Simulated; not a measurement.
# Molecular dynamics of BH4MgSi

input.yaml

```yaml
crystal:
  periodic: [false, false, false]
  atoms:
    - { symbol: Mg, position_ang: [-2.387387, -0.983268, 0.243165] }
    - { symbol: B, position_ang: [-0.359232, -1.129158, 0.14224] }
    - { symbol: Si, position_ang: [0.503983, 0.608144, 0.07675] }
    - { symbol: H, position_ang: [-0.066671, -1.944157, -0.648605] }
    - { symbol: H, position_ang: [0.3329, 1.346843, -1.167521] }
    - { symbol: H, position_ang: [0.032845, 1.542171, 1.085825] }
    - { symbol: H, position_ang: [1.943562, 0.559404, 0.268135] }
magnetization:
  spin_polarized: true
  initial_magnetization: 1
basis:
  gaussian: { orbitals: STO-3G }
hamiltonian:
  xc: r2scan
  dispersion: d4
md:
  timestep: 0.5
  n_steps: 300
  ensemble: nve
  temperature: 300.0
  initial_velocities: maxwell_boltzmann
  seed: 336520
```

Run as:

```bash
$ dft run input.yaml --threads 1 --pin off --max-ram 2048MiB --backend cpu --events-out ev --progress --plain --runs-dir out
```

It starts from a relaxed structure.

Output, in part (step lines, the closing report, with atoms numbered from 0):

```
md step     0: t =     0.00 fs  T =   300.0 K  F+E_penalty+E_count = -13889.62737083 eV  E_kin = 0.193890 eV  conserved = -13889.43348083 eV  (55 SCF iters)
[... lines left out ...]
Total energy: -13889.52463857 eV, -510.4306158095 hartree
Atom 0 at    -2.387970    -0.961541     0.234449 Å, force     0.583281    -0.063806     0.006950 eV/Å
Atom 1 at    -0.306077    -1.151126     0.152742 Å, force    -1.086233     0.547449     0.801027 eV/Å
Atom 2 at     0.488966     0.598655     0.073978 Å, force    -0.561352     0.312718     0.149219 eV/Å
Atom 3 at    -0.076138    -1.988655    -0.583029 Å, force     0.345500    -0.700983    -0.737160 eV/Å
Atom 4 at     0.159489     1.367509    -1.132919 Å, force     0.186964    -0.015673     0.277505 eV/Å
Atom 5 at     0.122206     1.455270     1.190723 Å, force    -0.397364     0.052280    -0.167342 eV/Å
Atom 6 at     1.899481     0.646215     0.237850 Å, force     0.929203    -0.131984    -0.330200 eV/Å
Dipole moment:    -1.440391    -0.203638     0.086345 e Å
```

The steps, from the saved trajectory:

```json
{"time (fs)": "0", "T (K)": "300", "potential energy less start (eV)": "0.000", "conserved less start (meV/atom)": "0.00"}
{"time (fs)": "5", "T (K)": "152", "potential energy less start (eV)": "0.096", "conserved less start (meV/atom)": "0.06"}
{"time (fs)": "10", "T (K)": "78", "potential energy less start (eV)": "0.144", "conserved less start (meV/atom)": "0.10"}
{"time (fs)": "15", "T (K)": "151", "potential energy less start (eV)": "0.097", "conserved less start (meV/atom)": "0.08"}
{"time (fs)": "20", "T (K)": "129", "potential energy less start (eV)": "0.111", "conserved less start (meV/atom)": "0.08"}
{"time (fs)": "25", "T (K)": "164", "potential energy less start (eV)": "0.089", "conserved less start (meV/atom)": "0.07"}
{"time (fs)": "30", "T (K)": "197", "potential energy less start (eV)": "0.067", "conserved less start (meV/atom)": "0.08"}
{"time (fs)": "35", "T (K)": "106", "potential energy less start (eV)": "0.126", "conserved less start (meV/atom)": "0.09"}
{"time (fs)": "40", "T (K)": "134", "potential energy less start (eV)": "0.107", "conserved less start (meV/atom)": "0.05"}
{"time (fs)": "45", "T (K)": "204", "potential energy less start (eV)": "0.062", "conserved less start (meV/atom)": "0.02"}
{"time (fs)": "50", "T (K)": "142", "potential energy less start (eV)": "0.102", "conserved less start (meV/atom)": "0.05"}
{"time (fs)": "55", "T (K)": "145", "potential energy less start (eV)": "0.101", "conserved less start (meV/atom)": "0.09"}
{"time (fs)": "60", "T (K)": "153", "potential energy less start (eV)": "0.096", "conserved less start (meV/atom)": "0.10"}
{"time (fs)": "65", "T (K)": "82", "potential energy less start (eV)": "0.142", "conserved less start (meV/atom)": "0.10"}
{"time (fs)": "70", "T (K)": "177", "potential energy less start (eV)": "0.080", "conserved less start (meV/atom)": "0.06"}
{"time (fs)": "75", "T (K)": "191", "potential energy less start (eV)": "0.071", "conserved less start (meV/atom)": "0.06"}
{"time (fs)": "80", "T (K)": "102", "potential energy less start (eV)": "0.128", "conserved less start (meV/atom)": "0.07"}
{"time (fs)": "85", "T (K)": "149", "potential energy less start (eV)": "0.098", "conserved less start (meV/atom)": "0.05"}
{"time (fs)": "90", "T (K)": "169", "potential energy less start (eV)": "0.085", "conserved less start (meV/atom)": "0.05"}
{"time (fs)": "95", "T (K)": "134", "potential energy less start (eV)": "0.108", "conserved less start (meV/atom)": "0.06"}
{"time (fs)": "100", "T (K)": "201", "potential energy less start (eV)": "0.064", "conserved less start (meV/atom)": "0.07"}
{"time (fs)": "105", "T (K)": "148", "potential energy less start (eV)": "0.099", "conserved less start (meV/atom)": "0.10"}
{"time (fs)": "110", "T (K)": "75", "potential energy less start (eV)": "0.146", "conserved less start (meV/atom)": "0.10"}
{"time (fs)": "115", "T (K)": "131", "potential energy less start (eV)": "0.109", "conserved less start (meV/atom)": "0.06"}
{"time (fs)": "120", "T (K)": "185", "potential energy less start (eV)": "0.075", "conserved less start (meV/atom)": "0.05"}
{"time (fs)": "125", "T (K)": "194", "potential energy less start (eV)": "0.069", "conserved less start (meV/atom)": "0.05"}
{"time (fs)": "130", "T (K)": "166", "potential energy less start (eV)": "0.087", "conserved less start (meV/atom)": "0.05"}
{"time (fs)": "135", "T (K)": "126", "potential energy less start (eV)": "0.113", "conserved less start (meV/atom)": "0.07"}
{"time (fs)": "140", "T (K)": "138", "potential energy less start (eV)": "0.105", "conserved less start (meV/atom)": "0.06"}
{"time (fs)": "145", "T (K)": "150", "potential energy less start (eV)": "0.097", "conserved less start (meV/atom)": "0.08"}
{"time (fs)": "150", "T (K)": "142", "potential energy less start (eV)": "0.103", "conserved less start (meV/atom)": "0.10"}
```

All steps were run. The conserved energy stayed within 0.13 meV per atom of its start (net change 0.1 meV per atom), so the integration is sound. Over the second half the temperature averaged 0.49 of the 300 K drawn at the start: a run that starts near a minimum puts about half its kinetic energy into the potential. A run of 0.15 ps of so small a system gives no equilibrium averages. Limits of this set-up: minimal basis.

The same pairs are bonded in the first frame and the last. Pairs count as bonded within 1.25 times the sum of covalent radii (0.12 Å more for H–H).

Last frame:

```xyz
7
Properties=species:S:1:pos:R:3
Mg -2.388 -0.962 0.234
B -0.306 -1.151 0.153
Si 0.489 0.599 0.074
H -0.076 -1.989 -0.583
H 0.160 1.367 -1.133
H 0.122 1.455 1.191
H 1.899 0.646 0.238
```

The run took 12 min on 1 thread of Arm Neoverse V2 (shared host), peak memory 0.13 GiB.
